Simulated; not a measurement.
in.yaml

```yaml
crystal:
  periodic: [false, false, false]
  atoms:
    - {symbol: Al, position_ang: [0.000000, 0.000000, 2.004142]}
    - {symbol: Na, position_ang: [0.000000, 0.000000, -7.911858]}
    - {symbol: H, position_ang: [0.000000, 1.310474, 2.953858]}
    - {symbol: H, position_ang: [0.000000, -1.310474, 2.953858]}
basis:
  gaussian: {orbitals: 6-31G}
magnetization: {spin_polarized: false}
correlation: {method: ccsd_t, electrons: outside_noble_gas}
```

```sh
$ dft run in.yaml --threads 1 --pin off --events-out ev --progress --plain --max-ram 2393MiB
```

Log:

```
334 factors; integrals over basis functions are off by at most 1.6e-4 eV
mean field evaluation 1: about -11011.8119 eV, gradient 7.6e0 eV
mean field evaluation 2: about -11011.8155 eV, gradient 7.6e0 eV
mean field evaluation 4: about -11012.1862 eV, gradient 4.5e0 eV
mean field evaluation 8: about -11012.1861 eV, gradient 4.5e0 eV
mean field evaluation 16: about -11013.3732 eV, gradient 1.0e-5 eV
mean field evaluation 32: about -11013.3732 eV, gradient 5.2e-4 eV
mean field evaluation 64: about -11009.2229 eV, gradient 8.9e-3 eV
mean field -11013.37315047 eV, -404.7339981473 hartree, gradient 1.0e-6 eV, S^2 0.000000; 3 other end points of the search recorded, 0 dependent functions left out; unrestricted orbitals would lower it
determinant -11013.37315047 eV, -404.7339981473 hartree, with singles and doubles -11016.39521117 eV, -404.8450568296 hartree
determinant -11013.33424740 eV, -404.7325684859 hartree, with singles and doubles -11016.37341296 eV, -404.8442557600 hartree
determinant -11012.34227126 eV, -404.6961140351 hartree, with no singles and doubles
determinant -11013.37315047 eV, -404.7339981473 hartree, with singles and doubles -11017.00082720 eV, -404.8673128082 hartree
determinant -11013.33424740 eV, -404.7325684859 hartree, with singles and doubles -11016.99916506 eV, -404.8672517256 hartree
mean field evaluation 96: about -11013.3600 eV, gradient 7.6e-1 eV
mean field evaluation 128: about -11015.9672 eV, gradient 6.9e-2 eV
mean field evaluation 160: about -11013.9687 eV, gradient 4.8e-1 eV
unrestricted determinant -11015.96739233 eV, -404.8293347772 hartree, S^2 1.0016
10 core orbitals not correlated: weight in the atoms' cores, before any rotation towards them, 1.000 or more for the frozen orbitals, at most 0.000 for the correlated occupied ones
reference -11013.37315047 eV, -404.7339981473 hartree; 3, 3 occupied and 17, 17 virtual orbitals, 334 factors
second order -2.98471388 eV of doubles, -0.00000000 eV of singles
...
cycle  12  -3.60260529 eV  change   -1.5e-2 eV  update   1.0e-2
cycle  13  -3.62058275 eV  change   -1.8e-2 eV  update   6.6e-3
cycle  14  -3.62746132 eV  change   -6.9e-3 eV  update   1.9e-3
cycle  15  -3.62826237 eV  change   -8.0e-4 eV  update   1.7e-4
cycle  16  -3.62782795 eV  change    4.3e-4 eV  update   1.9e-4
cycle  17  -3.62765542 eV  change    1.7e-4 eV  update   5.1e-5
cycle  18  -3.62767874 eV  change   -2.3e-5 eV  update   1.4e-5
cycle  19  -3.62767511 eV  change    3.6e-6 eV  update   4.0e-6
cycle  20  -3.62767666 eV  change   -1.5e-6 eV  update   1.8e-6
cycle  21  -3.62767628 eV  change    3.8e-7 eV  update   8.4e-7
perturbative correction -0.34307666 eV, -0.0126078346 hartree
WARN: the results are in doubt because among natural orbitals full CI differs from the method by +0.094 eV
Total energy: -11017.34390341 eV, -404.8799206263 hartree
In doubt: among natural orbitals full CI differs from the method by +0.094 eV
```

The T1 diagnostic is 0.150.

For the same geometry and basis full CI lies 144.7 meV higher. By full CI's occupations no single determinant describes the state well. The program flagged this run's energy as in doubt. RHF is unstable: UHF (⟨S²⟩ = 1.00) lies 2.59 eV below the lowest RHF solution. Higher spins weren't run at this geometry and may lie near or lower.

Ran on 1 thread of AMD EPYC 7B13, shared host: 0.81 s wall, 0.09 GiB peak host memory.
